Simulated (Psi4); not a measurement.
# NSF3 (thiazyl trifluoride): B3LYP/6-31G(d) (spherical functions)

What is the energy change on altering one bond length of NSF3 (thiazyl trifluoride) at B3LYP/6-31G* (spherical functions)? 

The results are computed with Psi4 1.11.

2 further runs of the same task are left out: 1 that didn't finish, 1 set aside as unsound or not needed.

## Step 1: Starting point

The species is NSF3 (5 atoms), meant as a singlet with charge 0. SMILES: `N#S(F)(F)F`. The shape is that of a PBE0-D4/def2-TZVP optimisation.

Bond lengths: N1–S2 1.409 Å, S2–F3 1.555 Å, S2–F4 1.555 Å, S2–F5 1.555 Å. Angles: N1–S2–F3 122.6°, N1–S2–F4 122.6°, N1–S2–F5 122.6°, F3–S2–F4 93.7°, F3–S2–F5 93.7°, F4–S2–F5 93.7°.

## Step 2: Energy and gradient at B3LYP/6-31G(d) (spherical functions)

Contents of f3ns.dat:

```
memory 1600 MB

molecule system {
  0 1
  N     -0.66070494    -0.00784236     3.00727236
  S     -0.08945963    -0.00105825     0.40721708
  F      1.93388902    -1.77501975    -0.77286019
  F     -2.09498818    -0.60019591    -1.65490876
  F      0.91124483     2.38409738    -0.98672050
  units au
  symmetry c1
}

set globals {
  basis                6-31G*
  puream               true
  e_convergence        1e-09
  d_convergence        1e-08
  scf_type             pk
  dft_radial_points    99
  dft_spherical_points 590
}

e_tot, wfn = gradient("b3lyp", return_wfn=True)
oeprop(wfn, "MAYER_INDICES", "MULLIKEN_CHARGES", "QUADRUPOLE", title="B3LYP")
```

The run is started by

```console
$ psi4 f3ns.dat f3ns.out -n 1
```

f3ns.out:

```text
[...]
  Running in c1 symmetry.
[...]
  Nuclear repulsion =  284.226728961951039
[...]
  Multiplicity = 1
[...]
  Nalpha       = 25
  Nbeta        = 25
[...]
    Number of basis functions: 74
[...]
   @RKS iter   1:  -751.90128247935127    7.03681e-01   1.28937e-02 DIIS/ADIIS
[...]
   @RKS iter  11:  -752.29312537531052   -7.16227e-12   9.49357e-09 DIIS
[...]
  @RKS Final Energy:  -752.29312537531052
   => Energetics <=
    Nuclear Repulsion Energy =            284.2267289619510393
    One-Electron Energy =               -1604.5763006360771215
    Two-Electron Energy =                 619.7928100170895505
    DFT Exchange-Correlation Energy =     -51.7363637182739566
    Empirical Dispersion Energy =           0.0000000000000000
    VV10 Nonlocal Energy =                  0.0000000000000000
    Total Energy =                       -752.2931253753105239
[...]
  -Total Gradient:
     Atom            X                  Y                   Z
    ------   -----------------  -----------------  -----------------
       1        0.007906783813     0.000092691156    -0.035995864655
       2        0.004514245241     0.000054596568    -0.020527968027
       3       -0.023560401094     0.020468950844     0.014646382645
       4        0.022947722615     0.006923819429     0.024810535152
       5       -0.011774328313    -0.027538735796     0.017114799739
[...]
 Multipole Moments:
 ------------------------------------------------------------------------------------
     Multipole            Electronic (a.u.)      Nuclear  (a.u.)        Total (a.u.)
 ------------------------------------------------------------------------------------
 L = 1.  Multiply by 2.5417464519 to convert [e a0] to [Debye]
 Dipole X            :          0.5165710           -0.3438495            0.1727216
 Dipole Y            :          0.0061358           -0.0040747            0.0020611
 Dipole Z            :         -2.3512248            1.5651108           -0.7861140
 Magnitude           :                                                    0.8048678
 L = 2.  Multiply by 1.3450342976 to convert [e a0^2] to [Debye ang]
 Quadrupole XX       :       -107.4773905           83.8098933          -23.6674972
 Quadrupole XY       :         -0.0148936            0.0125774           -0.0023162
[...]
  Mulliken Charges: (a.u.)
   Center  Symbol    Alpha    Beta     Spin     Total
       1     N     3.70763  3.70763  0.00000 -0.41525
       2     S     7.37903  7.37903  0.00000  1.24195
       3     F     4.63778  4.63778  0.00000 -0.27557
       4     F     4.63778  4.63778  0.00000 -0.27557
       5     F     4.63778  4.63778  0.00000 -0.27556
   Total alpha = 25.00000, Total beta = 25.00000, Total charge = -0.00000
  Mayer Bond Indices:
[...]
```

It took 13 s on 1 thread of Intel Xeon 6975P-C (Granite Rapids), shared host; peak memory 0.78 GiB.

## Step 3: The distorted shape

Contents of calc.in:

```
memory 1600 MB

molecule mol {
  0 1
  N
  S 1 1.408711
  F 2 1.554868 1 122.58122
  F 2 1.554869 1 122.58005 3 119.99966
  F 2 3.4207 1 122.582 4 119.99983
  symmetry c1
}

set {
  basis 6-31G*
  reference rks
  puream true
  e_convergence 1e-09
  d_convergence 1e-08
  scf_type pk
  dft_radial_points 99
  dft_spherical_points 590
}

result, w = gradient("b3lyp", return_wfn=True)
```

The run is started by

```console
$ psi4 -i calc.in -o calc.out -n 1
```

calc.out:

```text
[...]
  Running in c1 symmetry.
[...]
  Nuclear repulsion =  236.845834639800898
[...]
  Multiplicity = 1
[...]
  Nalpha       = 25
  Nbeta        = 25
[...]
    Number of basis functions: 74
[...]
   @RKS iter   1:  -751.51992093275783    5.57316e-01   1.42306e-02 ADIIS/DIIS
[...]
   @RKS iter  21:  -752.11761091629330   -4.20641e-12   6.84096e-09 DIIS
[...]
    Orbital Energies [Eh]
    ---------------------
    Doubly Occupied:
       1A    -89.170588     2A    -24.820724     3A    -24.820710
       4A    -24.619756     5A    -14.443151     6A     -8.218622
       7A     -6.182105     8A     -6.182094     9A     -6.177268
      10A     -1.372426    11A     -1.311438    12A     -1.042308
      13A     -1.037592    14A     -0.759571    15A     -0.657766
      16A     -0.610872    17A     -0.575115    18A     -0.534066
      19A     -0.513878    20A     -0.485026    21A     -0.429266
      22A     -0.394935    23A     -0.309788    24A     -0.309769
      25A     -0.303752
[...]
  @RKS Final Energy:  -752.11761091629330
   => Energetics <=
    Nuclear Repulsion Energy =            236.8458346398008985
    One-Electron Energy =               -1510.4693078366422014
    Two-Electron Energy =                 573.1180987457241827
    DFT Exchange-Correlation Energy =     -51.6122364651761387
    Empirical Dispersion Energy =           0.0000000000000000
    VV10 Nonlocal Energy =                  0.0000000000000000
    Total Energy =                       -752.1176109162933017
[...]
 Multipole Moments:
 ------------------------------------------------------------------------------------
     Multipole            Electronic (a.u.)      Nuclear  (a.u.)        Total (a.u.)
 ------------------------------------------------------------------------------------
 L = 1.  Multiply by 2.5417464519 to convert [e a0] to [Debye]
 Dipole X            :          0.8452783            0.5793659            1.4246442
 Dipole Y            :         -0.4880252           -0.3345154           -0.8225405
 Dipole Z            :          1.5754407           -2.0299992           -0.4545586
 Magnitude           :                                                    1.7066949
[...]
  -Total Gradient:
     Atom            X                  Y                   Z
    ------   -----------------  -----------------  -----------------
       1       -0.003184174663     0.001839603612     0.086457635805
       2        0.051609876645    -0.029799221799    -0.055343432910
       3       -0.001213798837     0.034339710149    -0.021320060079
       4       -0.030345421822    -0.016118189091    -0.021319989882
       5       -0.016887646713     0.009750276843     0.011554275489
[...]
```

Run time: 14 s. Hardware: 1 thread of Intel Xeon 6975P-C (Granite Rapids), shared host; peak memory 0.71 GiB.

## Step 4: What came out

At B3LYP/6-31G* (spherical functions):

| quantity | value |
| --- | --- |
| first shape: total energy | -752.29313 Eh |
| first shape: dipole moment | 2.05 D |
| first shape: HOMO energy | -9.11 eV |
| first shape: LUMO energy | -1.15 eV |
| first shape: HOMO–LUMO gap | 7.96 eV |
| first shape: largest force on an atom | 1.895 eV/Å |
| distorted shape: total energy | -752.11761 Eh |
| distorted shape: dipole moment | 4.34 D |
| distorted shape: HOMO energy | -8.27 eV |
| distorted shape: LUMO energy | -6.95 eV |
| distorted shape: HOMO–LUMO gap | 1.31 eV |
| distorted shape: largest force on an atom | 4.450 eV/Å |
| energy change with the S2–F5 bond stretched from 1.555 to 3.421 Å | 4.776 eV |

In words: One bond (distorted shape) is far stretched, which a spin-restricted single reference describes badly; a broken-symmetry solution may lie lower. With the S2–F5 bond stretched from 1.555 to 3.421 Å the energy rises by 4.78 eV (110 kcal/mol). The first shape isn't relaxed at this level, so the change isn't measured from a minimum. A restricted reference can't describe the breaking bond well at this length. The largest force (first shape) is 1.90 eV/Å: the shape isn't a stationary point for this species at this level.
